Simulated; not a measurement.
System: zinc-blende HgTe. Method: r²SCAN50 (plane waves, PAW).

Numerical settings: plane-wave cutoff 520 eV, 8×8×8 k mesh, Fermi–Dirac smearing 0.01 eV, scalar-relativistic PAW data made under PBE.

On both sides of the equilibrium volume: at 32.975 Å³/atom the pressure is 1.52 GPa and the direct gap at Γ 2.035 eV; at 34.661 Å³/atom they are -0.98 GPa and 1.843 eV. The fitted bulk modulus is 49.1 GPa.

Work out the volume deformation potential of this gap and its pressure coefficient, in two ways.

a_V = dE_g/d ln V = (1.843 − 2.035)/ln(34.661/32.975) = -3.85 eV. Since dP = −B d ln V, dE_g/dP = −a_V/B = 78 meV/GPa. Straight from the pressures: (2.035 − 1.843)/(1.52 − (-0.98)) = 77 meV/GPa. At this level and over this range the gap at Γ widens under pressure. Real HgTe is a semimetal with inverted bands at Γ; the wide open gap here is a miss of this level.

Spin–orbit coupling is not included; with these elements it can move the gap by several tenths of an eV or more.
